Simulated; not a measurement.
Job for the program: R-wB97X-V/def2-TZVPPD on CH4 (SMILES C) with ghost functions, monomers drawn apart or pushed together. Files ending in .json are basis or fitting sets from the Basis Set Exchange.

Input:
```yaml
crystal:
  periodic: [false, false, false]
  atoms:
    - {symbol: C, position_ang: [0.04923857, -0.11821289, -0.08035271]}
    - {symbol: H, position_ang: [-0.18798148, 0.90473633, 0.20852291]}
    - {symbol: H, position_ang: [1.02349754, -0.39274876, 0.32162086]}
    - {symbol: H, position_ang: [-0.70970760, -0.79264067, 0.31376523]}
    - {symbol: H, position_ang: [0.07115905, -0.19236641, -1.16675698]}
basis:
  gaussian:
    orbitals: def2-TZVPPD.json
    ghost_atoms:
      - {symbol: Si, position_ang: [-0.08790417, 0.21189438, 5.18254204]}
      - {symbol: H, position_ang: [0.61819585, 1.39168879, 4.63568658]}
      - {symbol: H, position_ang: [-0.12499972, 0.30201371, 6.66009778]}
      - {symbol: H, position_ang: [0.62572094, -1.02125871, 4.78306933]}
      - {symbol: H, position_ang: [-1.47101242, 0.17558736, 4.65771136]}
hamiltonian:
  xc: {name: wB97X-V}
scf: {lower_state_search: off}
```

The head of its log:

```
Functional definition: wB97X-V
[...]
these checks for a lower state are left out or cut short: stability, starts, cluster_reference, orbital_swaps, neighbouring_geometries, increment
integrals: 0.12 GiB planned
920 factors; their error is unknown
integrals: 0.16 GiB planned
315 factors; integrals over basis functions are off by at most 3.9e-5 eV
mean field: 1.01 GiB planned
mean field evaluation 1: about -1100.5127 eV, gradient 3.1e1 eV
mean field evaluation 2: about -1101.6137 eV, gradient 2.0e1 eV
```

Question: Predict the final total energy.

Answer: -40.5165 hartree.
